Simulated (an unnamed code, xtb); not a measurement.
Lewis adducts of Al(CH3)3. All species are isolated molecules in the gas phase. One relaxed conformer stands for each flexible species; it need not be the lowest. Strings in code marks are SMILES.

Quantity: electronic binding energy of the ligand (relaxed singlet parts, no counterpoise or zero-point term), in eV.

Level 1: frozen-core MP2/cc-pVTZ // PBE0-D3(BJ)/def2-SVP (unnamed code)
Level 2: HF/cc-pVTZ // PBE0-D3(BJ)/def2-SVP (unnamed code)
Level 3: GFN2-xTB (xtb)

```json
[
 {"species": "CH3OH: [Al(CH3)3(CH3OH)]", "level 1": "0.96", "level 2": "0.71", "level 3": "(withheld)"},
 {"species": "NCH: [Al(CH3)3(NCH)]", "level 1": "0.67", "level 2": "0.433", "level 3": "0.60"},
 {"species": "H2S: [Al(CH3)3(H2S)]", "level 1": "0.48", "level 2": "0.184", "level 3": "(withheld)"}
]
```

**Question.** What belongs in the gaps?

**Answer.** 
- CH3OH: [Al(CH3)3(CH3OH)], level 3: 0.88
- H2S: [Al(CH3)3(H2S)], level 3: 0.45
